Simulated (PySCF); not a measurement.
# NH3: NMR shifts at several levels of theory

Aim: compute the NMR shifts of NH3 (`N`) at several levels, and see how far they spread and what each costs.

Computed with PySCF 2.14.0, with density-fitted response routines of our own, on a single molecule in the gas phase. Atoms are numbered from 0 throughout.

### 1 The molecule as given

4 atoms, charge 0, multiplicity 1; geometry from: GFN2-xTB.

Bonds of the start (Å): N0–H1 1.01, N0–H2 1.01, N0–H3 1.01.

### 2 Nuclear shieldings: mPW1PW91/6-311G**

The job: settings as JSON, then the geometry in Å.

```
{"job": {"kind": "nmr", "xc": "mPW1PW91", "basis": "6-311G**", "pop": false}, "charge": 0, "multiplicity": 1}
N      0.005567     0.002694     0.269341
H      0.924501    -0.196064    -0.106804
H     -0.630350    -0.700539    -0.086466
H     -0.289484     0.898682    -0.098925
```

Level: GIAO mPW1PW91/6-311G** NMR shielding, non-relativistic, gas phase.

Started as:

```console
> OMP_NUM_THREADS=1 python probes_run.py task.json out
```

The driver reads the jobs from task.json and runs them one after another.

Log:

```text
coarse grid: 2928 points
cycle   1  E = -56.5301891685  dE = -7.848e-02  |g| = 3.898e-01  |ddm| = 1.131e+00
cycle   2  E = -56.5142569821  dE =  1.593e-02  |g| = 4.867e-01  |ddm| = 4.941e-01
cycle   3  E = -56.5629167353  dE = -4.866e-02  |g| = 1.721e-02  |ddm| = 2.661e-01
cycle   4  E = -56.5629699944  dE = -5.326e-05  |g| = 2.836e-03  |ddm| = 1.552e-02
cycle   5  E = -56.5629715003  dE = -1.506e-06  |g| = 1.769e-04  |ddm| = 2.202e-03
final grid: 27112 points
cycle   6  E = -56.5579170149  dE = -5.873e-06  |g| = 4.028e-03  |ddm| = 6.085e-03
cycle   7  E = -56.5579151193  dE =  1.896e-06  |g| = 5.121e-03  |ddm| = 4.646e-03
cycle   8  E = -56.5579202268  dE = -5.107e-06  |g| = 5.939e-05  |ddm| = 2.570e-03
cycle   9  E = -56.5579202279  dE = -1.087e-09  |g| = 1.671e-05  |ddm| = 6.885e-05
cycle  10  E = -56.5579202280  dE = -8.959e-11  |g| = 2.042e-06  |ddm| = 2.739e-05
converged SCF energy = -56.5579202280

GIAO shielding tensors (ppm)
atom      isotropic    diamagn.    paramagn.     s11        s22        s33       span
  0 N      273.285     314.260     -40.975    232.471    293.682    293.702     61.231
  1 H       32.352      30.887       1.466     26.672     27.740     42.645     15.973
  2 H       32.349      30.886       1.463     26.670     27.736     42.640     15.970
  3 H       32.350      30.885       1.464     26.671     27.737     42.642     15.971
```

It took 0.4 s on 1 thread, shared host.

Shifts follow as δ = σ(reference) − σ, with reference shieldings (ppm) from runs at the same level and on the same kind of geometry: 1H TMS 32.13, 15N NH3 273.3. The references are single molecules in the gas phase, so shifts against H2O, NH3, PH3, H3PO4 or CFCl3 are not on the usual liquid scales and can be off by tens of ppm. This molecule is itself the reference for 15N, where its shift is zero by definition. Atoms listed in one row are averaged.

```
     atoms             environment  σ (ppm)  δ (ppm)
H1, H2, H3  hydrogen on a nitrogen    32.35    -0.22
        N0  nitrogen bonded to 3 H    273.3      0.0
```

### 3 Nuclear shieldings: WP04/6-311G**

The job: settings as JSON, then the geometry in Å.

```
{"job": {"kind": "nmr", "xc": "WP04", "basis": "6-311G**", "pop": false}, "charge": 0, "multiplicity": 1}
N      0.005567     0.002694     0.269341
H      0.924501    -0.196064    -0.106804
H     -0.630350    -0.700539    -0.086466
H     -0.289484     0.898682    -0.098925
```

Level: GIAO WP04/6-311G** NMR shielding, non-relativistic, gas phase.

Log:

```text
coarse grid: 2928 points
cycle   1  E = -57.8664691660  dE = -4.183e-02  |g| = 6.195e-01  |ddm| = 1.138e+00
cycle   2  E = -57.7848044792  dE =  8.166e-02  |g| = 8.630e-01  |ddm| = 8.044e-01
cycle   3  E = -57.9442911807  dE = -1.595e-01  |g| = 2.194e-02  |ddm| = 4.932e-01
cycle   4  E = -57.9443965759  dE = -1.054e-04  |g| = 3.823e-03  |ddm| = 1.815e-02
cycle   5  E = -57.9443992997  dE = -2.724e-06  |g| = 4.365e-04  |ddm| = 3.685e-03
final grid: 27112 points
cycle   6  E = -57.9376966624  dE = -8.020e-06  |g| = 5.532e-03  |ddm| = 7.639e-03
cycle   7  E = -57.9376903395  dE =  6.323e-06  |g| = 7.914e-03  |ddm| = 6.621e-03
cycle   8  E = -57.9377025314  dE = -1.219e-05  |g| = 9.771e-05  |ddm| = 3.932e-03
cycle   9  E = -57.9377025333  dE = -1.885e-09  |g| = 2.029e-05  |ddm| = 9.052e-05
cycle  10  E = -57.9377025333  dE = -8.878e-11  |g| = 2.154e-06  |ddm| = 2.290e-05
converged SCF energy = -57.9377025333

GIAO shielding tensors (ppm)
atom      isotropic    diamagn.    paramagn.     s11        s22        s33       span
  0 N      257.909     316.903     -58.994    220.101    276.803    276.823     56.722
  1 H       32.465      31.098       1.366     27.040     28.464     41.890     14.851
  2 H       32.461      31.099       1.362     27.038     28.460     41.886     14.848
  3 H       32.462      31.098       1.365     27.039     28.461     41.887     14.848
```

Wall time 0.4 s (1 thread, shared host).

Key values: δ N0 0.0, H1 0.01 ppm (means over like atoms).

### 4 NMR shieldings: B97-2/6-311G**

The job: settings as JSON, then the geometry in Å.

```
{"job": {"kind": "nmr", "xc": "B97-2", "basis": "6-311G**", "pop": false}, "charge": 0, "multiplicity": 1}
N      0.005567     0.002694     0.269341
H      0.924501    -0.196064    -0.106804
H     -0.630350    -0.700539    -0.086466
H     -0.289484     0.898682    -0.098925
```

Method: GIAO B97-2/6-311G** NMR shielding, non-relativistic, gas phase.

Log:

```text
coarse grid: 2928 points
cycle   1  E = -56.5250604353  dE = -7.616e-02  |g| = 3.936e-01  |ddm| = 1.132e+00
cycle   2  E = -56.5055971502  dE =  1.946e-02  |g| = 5.055e-01  |ddm| = 5.134e-01
cycle   3  E = -56.5587806362  dE = -5.318e-02  |g| = 1.696e-02  |ddm| = 2.809e-01
cycle   4  E = -56.5588327201  dE = -5.208e-05  |g| = 3.087e-03  |ddm| = 1.596e-02
cycle   5  E = -56.5588344860  dE = -1.766e-06  |g| = 2.125e-04  |ddm| = 2.408e-03
final grid: 27112 points
cycle   6  E = -56.5530404001  dE = -1.193e-05  |g| = 6.577e-04  |ddm| = 7.212e-03
cycle   7  E = -56.5530404930  dE = -9.291e-08  |g| = 1.534e-04  |ddm| = 6.808e-04
cycle   8  E = -56.5530404974  dE = -4.406e-09  |g| = 6.136e-05  |ddm| = 1.531e-04
cycle   9  E = -56.5530404980  dE = -5.432e-10  |g| = 3.845e-05  |ddm| = 5.988e-05
cycle  10  E = -56.5530404983  dE = -3.036e-10  |g| = 2.472e-06  |ddm| = 2.318e-05
converged SCF energy = -56.5530404983

GIAO shielding tensors (ppm)
atom      isotropic    diamagn.    paramagn.     s11        s22        s33       span
  0 N      272.113     314.178     -42.065    231.859    292.231    292.250     60.391
  1 H       32.412      30.946       1.466     26.767     27.874     42.596     15.830
  2 H       32.409      30.946       1.463     26.765     27.871     42.592     15.827
  3 H       32.410      30.945       1.465     26.765     27.871     42.593     15.828
```

Run time: 0.3 s. Hardware: 1 thread, shared host.

In short: δ N0 0.0, H1 -0.22 ppm (means over like atoms).

### 5 Shielding tensors: BHandHLYP/6-311G**

The job: settings as JSON, then the geometry in Å.

```
{"job": {"kind": "nmr", "xc": "BHandHLYP", "basis": "6-311G**", "pop": false}, "charge": 0, "multiplicity": 1}
N      0.005567     0.002694     0.269341
H      0.924501    -0.196064    -0.106804
H     -0.630350    -0.700539    -0.086466
H     -0.289484     0.898682    -0.098925
```

Method: GIAO BHandHLYP/6-311G** NMR shielding, non-relativistic, gas phase.

Log:

```text
coarse grid: 2928 points
cycle   1  E = -56.5157468870  dE = -1.025e-01  |g| = 3.204e-01  |ddm| = 1.130e+00
cycle   2  E = -56.5209823011  dE = -5.235e-03  |g| = 2.948e-01  |ddm| = 3.502e-01
cycle   3  E = -56.5381346635  dE = -1.715e-02  |g| = 1.768e-02  |ddm| = 1.593e-01
cycle   4  E = -56.5381963894  dE = -6.173e-05  |g| = 2.709e-03  |ddm| = 1.313e-02
cycle   5  E = -56.5381985327  dE = -2.143e-06  |g| = 2.860e-04  |ddm| = 2.794e-03
final grid: 27112 points
cycle   6  E = -56.5355455864  dE = -2.811e-06  |g| = 2.324e-03  |ddm| = 3.798e-03
cycle   7  E = -56.5355456745  dE = -8.810e-08  |g| = 2.274e-03  |ddm| = 2.386e-03
cycle   8  E = -56.5355466660  dE = -9.914e-07  |g| = 5.688e-05  |ddm| = 1.126e-03
cycle   9  E = -56.5355466680  dE = -2.056e-09  |g| = 1.033e-05  |ddm| = 9.331e-05
cycle  10  E = -56.5355466681  dE = -7.650e-11  |g| = 2.647e-06  |ddm| = 2.351e-05
converged SCF energy = -56.5355466681

GIAO shielding tensors (ppm)
atom      isotropic    diamagn.    paramagn.     s11        s22        s33       span
  0 N      273.587     313.633     -40.047    233.328    293.706    293.727     60.399
  1 H       32.291      30.839       1.452     26.541     27.613     42.719     16.178
  2 H       32.287      30.838       1.449     26.539     27.609     42.715     16.175
  3 H       32.288      30.838       1.451     26.540     27.609     42.716     16.176
```

It took 0.3 s on 1 thread, shared host.

Key values: δ N0 0.0, H1 0.01 ppm (means over like atoms).

### 6 Nuclear shieldings: CAM-B3LYP/6-311G**

The job: settings as JSON, then the geometry in Å.

```
{"job": {"kind": "nmr", "xc": "CAM-B3LYP", "basis": "6-311G**", "pop": false}, "charge": 0, "multiplicity": 1}
N      0.005567     0.002694     0.269341
H      0.924501    -0.196064    -0.106804
H     -0.630350    -0.700539    -0.086466
H     -0.289484     0.898682    -0.098925
```

Method: GIAO CAM-B3LYP/6-311G** NMR shielding, non-relativistic, gas phase.

Log:

```text
coarse grid: 2928 points
cycle   1  E = -56.5205831875  dE = -9.757e-02  |g| = 3.604e-01  |ddm| = 1.134e+00
cycle   2  E = -56.5219456109  dE = -1.362e-03  |g| = 3.711e-01  |ddm| = 4.034e-01
cycle   3  E = -56.5485586544  dE = -2.661e-02  |g| = 1.884e-02  |ddm| = 1.898e-01
cycle   4  E = -56.5486203072  dE = -6.165e-05  |g| = 3.102e-03  |ddm| = 1.297e-02
cycle   5  E = -56.5486226622  dE = -2.355e-06  |g| = 2.786e-04  |ddm| = 2.566e-03
final grid: 27112 points
cycle   6  E = -56.5448668300  dE = -4.330e-06  |g| = 3.158e-03  |ddm| = 4.557e-03
cycle   7  E = -56.5448665945  dE =  2.355e-07  |g| = 3.372e-03  |ddm| = 3.181e-03
cycle   8  E = -56.5448687127  dE = -2.118e-06  |g| = 5.365e-05  |ddm| = 1.612e-03
cycle   9  E = -56.5448687141  dE = -1.411e-09  |g| = 1.184e-05  |ddm| = 7.994e-05
cycle  10  E = -56.5448687142  dE = -6.763e-11  |g| = 2.484e-06  |ddm| = 1.787e-05
converged SCF energy = -56.5448687142

GIAO shielding tensors (ppm)
atom      isotropic    diamagn.    paramagn.     s11        s22        s33       span
  0 N      276.397     313.580     -37.183    233.691    297.740    297.761     64.070
  1 H       32.339      30.790       1.549     26.622     27.683     42.711     16.090
  2 H       32.335      30.789       1.546     26.620     27.679     42.707     16.087
  3 H       32.336      30.789       1.548     26.621     27.680     42.708     16.087
```

It took 0.4 s on 1 thread, shared host.

In short: δ N0 0.0, H1 -0.14 ppm (means over like atoms).

### 7 Shielding tensors: wB97X-D/6-311G**

The job: settings as JSON, then the geometry in Å.

```
{"job": {"kind": "nmr", "xc": "wB97X-D", "basis": "6-311G**", "pop": false}, "charge": 0, "multiplicity": 1}
N      0.005567     0.002694     0.269341
H      0.924501    -0.196064    -0.106804
H     -0.630350    -0.700539    -0.086466
H     -0.289484     0.898682    -0.098925
```

Method: GIAO wB97X-D/6-311G** NMR shielding, non-relativistic, gas phase.

Log:

```text
coarse grid: 2928 points
cycle   1  E = -56.5323482618  dE = -1.109e-01  |g| = 3.439e-01  |ddm| = 1.139e+00
cycle   2  E = -56.5404665285  dE = -8.118e-03  |g| = 3.125e-01  |ddm| = 3.660e-01
cycle   3  E = -56.5590108410  dE = -1.854e-02  |g| = 1.833e-02  |ddm| = 1.550e-01
cycle   4  E = -56.5590749090  dE = -6.407e-05  |g| = 3.568e-03  |ddm| = 1.138e-02
cycle   5  E = -56.5590790082  dE = -4.099e-06  |g| = 3.641e-04  |ddm| = 3.875e-03
final grid: 27112 points
cycle   6  E = -56.5550141744  dE = -2.923e-05  |g| = 4.026e-03  |ddm| = 1.394e-02
cycle   7  E = -56.5550149311  dE = -7.567e-07  |g| = 3.900e-03  |ddm| = 4.039e-03
cycle   8  E = -56.5550177022  dE = -2.771e-06  |g| = 1.665e-04  |ddm| = 1.804e-03
cycle   9  E = -56.5550177297  dE = -2.751e-08  |g| = 4.106e-05  |ddm| = 4.630e-04
cycle  10  E = -56.5550177321  dE = -2.397e-09  |g| = 1.154e-05  |ddm| = 1.784e-04
cycle  11  E = -56.5550177323  dE = -1.483e-10  |g| = 1.411e-06  |ddm| = 5.175e-05
converged SCF energy = -56.5550177323

GIAO shielding tensors (ppm)
atom      isotropic    diamagn.    paramagn.     s11        s22        s33       span
  0 N      272.638     314.826     -42.188    232.653    292.623    292.637     59.983
  1 H       32.357      30.938       1.419     26.676     27.795     42.601     15.925
  2 H       32.354      30.939       1.416     26.674     27.792     42.597     15.923
  3 H       32.355      30.938       1.417     26.675     27.792     42.598     15.923
```

Wall time 0.4 s (1 thread, shared host).

This run: δ N0 0.0, H1 -0.13 ppm (means over like atoms).

(Continued in part 2 of 2.)
